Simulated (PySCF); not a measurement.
Diatomic LiH, closed-shell singlet (the spin of the measured ground state).

The constants come from a fifth-degree fit in 1/R (seven points, main isotopes). Runs in def2 and cc sets follow the lowest solution found near the PBE0 minimum. The singlet is held restricted.

Rows in 6-31G* carry no dispersion term and start afresh at each structure (6-31G* with six Cartesian d functions). MP2/6-31G* freezes PySCF's default core, which is smaller on s-block atoms.

Programs: PySCF for 6-31G* rows. 

Energies at MP2/6-31G*:

```tsv
R (Å)	E (hartree)
1.487324	-7.99334975
1.527306	-7.99486729
1.564089	-7.99579742
1.605670	-7.99637330
1.647251	-7.99650402
1.695229	-7.99617339
1.751204	-7.99522983
```

**Question.** With a reduced mass of 0.8812 u, find the minimum, the force constant and the constants.

**Answer.** A fifth-degree polynomial in 1/R puts the minimum at r_e = 1.6396 Å with force constant 101 N/m. Then ω_e = (1/2πc)√(k/μ) = 1392 cm⁻¹ and B_e = h/(8π²cμr_e²) = 7.116 cm⁻¹; the cubic and quartic terms give α_e = 0.16 and ω_e x_e = 19 cm⁻¹.
